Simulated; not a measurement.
`CNCNC` and `CCCNC` differ in one atom or group.

PBE0-D4/def2-TZVP geometries, multiplicity 1. Each molecule was computed in one conformer, which needn't be the lowest.

```tsv
property	`CNCNC`
HOMO–LUMO gap (PBE/def2-TZVPP) / eV	5.18
HOMO energy (PBE0/def2-TZVPP) / eV	-6.37
HOMO energy (PBE/def2-TZVPP) / eV	-4.95
HOMO–LUMO gap (ωB97M-V/def2-TZVPP) / eV	11.19
size of the dipole moment (B3LYP/def2-TZVPP) / D	1.28
LUMO energy (ωB97M-V/def2-TZVPP) / eV	2.45
```

Task: Give the same properties after the change, and the shifts. (An estimate is asked.)

Result: the program gave:
```
                                        property  `CCCNC`  shift
             HOMO–LUMO gap (PBE/def2-TZVPP) / eV     5.29   0.11
              HOMO energy (PBE0/def2-TZVPP) / eV    -6.36   0.01
               HOMO energy (PBE/def2-TZVPP) / eV    -4.95   0.00
         HOMO–LUMO gap (ωB97M-V/def2-TZVPP) / eV    11.31   0.12
size of the dipole moment (B3LYP/def2-TZVPP) / D     0.95  -0.33
           LUMO energy (ωB97M-V/def2-TZVPP) / eV     2.57   0.12
```

Dipoles are sizes alone; their direction can turn.

B3LYP here is the variant with VWN-RPA as its local correlation; programs differ in this.

Positive LUMOs are unbound, so they and the gaps depend on the basis.

Wall-clock times of runs on species here (15 to 16 atoms): PBE0-D4/def2-TZVPP single point (2 runs), 2.3 to 3.2 s each; B97M-V/def2-TZVPP single point, 6 s; PBE0-D4/def2-TZVP relaxation (2 runs), 17 to 18 s each; PBE0-D4/def2-TZVP vibrational analysis, 2.6 min. They ran on 4 threads of Intel Xeon Platinum 8488C or Intel Xeon Platinum 8581C. The hosts were shared, and the program was a development build.
